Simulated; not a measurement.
Species: sum formula SiN$_{2}$H$_{4}$F, charge 0, multiplicity 2. It need not be the lowest isomer of its formula. SMILES: N[Si](N)F
Structure (B3LYP-D3(BJ)/def2-TZVP minimum search):
```xyz
8

N     -1.3171    -0.6026     0.5682
Si     0.1617    -0.2736    -0.2419
N      1.3056     0.1039     0.9665
F     -0.2228     0.9360    -1.2476
H     -1.3518    -1.3367     1.2590
H     -2.1884    -0.5272     0.0649
H      2.2958     0.0787     0.7897
H      1.0660     0.6830     1.7590
```
Charge 0, spin multiplicity 2.


Wanted: enthalpy of formation at 298 K (from the atomisation energy, B3LYP-D3(BJ)/def2-TZVP harmonic zero-point and thermal terms from the program, and the atoms' enthalpies of formation in the G2/97 table, which holds older values for B and Si; no spin-orbit terms, and no core term in the frozen-core levels), in eV. Correlated levels leave the core frozen unless marked. Open shells are spin-unrestricted. Spin-orbit coupling is left out. No relativistic terms. The coupled-cluster limit lacks core correlation, which all-electron functionals hold. Basis-set limits of correlation are two-point, X^-3; Hartree-Fock from the larger set.

```json
[
 {"level": "LC-wPBE-D4/def2-TZVPD", "program": "unnamed code + dftd4", "enthalpy of formation at 298 K (eV)": "-4.19"},
 {"level": "wB97M-V/def2-TZVPD", "program": "unnamed code", "enthalpy of formation at 298 K (eV)": "-4.15"},
 {"level": "MP2/6-31G", "program": "unnamed code", "enthalpy of formation at 298 K (eV)": "2.99"},
 {"level": "MP2/aug-cc-pV(T+d)Z", "program": "unnamed code", "enthalpy of formation at 298 K (eV)": "-3.99"},
 {"level": "SCS-MP2/cc-pV(T+d)Z", "program": "unnamed code", "enthalpy of formation at 298 K (eV)": "-3.56"}
]
```

**Question.** Estimate the value at CCSD(T)/CBS(aug-cc-pV(T+d)Z,aug-cc-pV(Q+d)Z) as computed with an electronic-structure code.

**Answer.** -4.20 eV, so SCS-MP2/cc-pV(T+d)Z differs from it by 0.64 eV.
